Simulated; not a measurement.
A geometry optimisation was started from the structure below. Hydrogen isocyanide (intended: SMILES [C-]#[NH+]), every atom displaced at random, sigma 0.10 A.

```xyz
3

C      1.0509     0.1747     0.0710
N     -0.1207     0.0934    -0.0714
H     -0.9302    -0.2681     0.0003
```
Charge 0, spin multiplicity 1.

The numbers are results of frozen-core CCSD(T)/def2-TZVP, restricted as run, not measurements.

After 6 energy evaluations the energy has fallen by 10.1 kcal/mol and the intended bonds are there. The end point (C∞v): minimum.

Final geometry:
```xyz
3

C      1.0888     0.2419     0.0396
N     -0.0568    -0.0126    -0.0021
H     -1.0320    -0.2293    -0.0376
```

Another start of this set ends 15.5 kcal/mol lower at this level (C#N; C∞v). Bonds are judged by distance (1.2 times the sum of covalent radii, 1.32 for bridging hydrogen, 1.5 where pieces are held stiffly; atoms across a flat four-ring of two O, N, S or halogen bridges, and doubly bridged s-block atoms, are not joined).
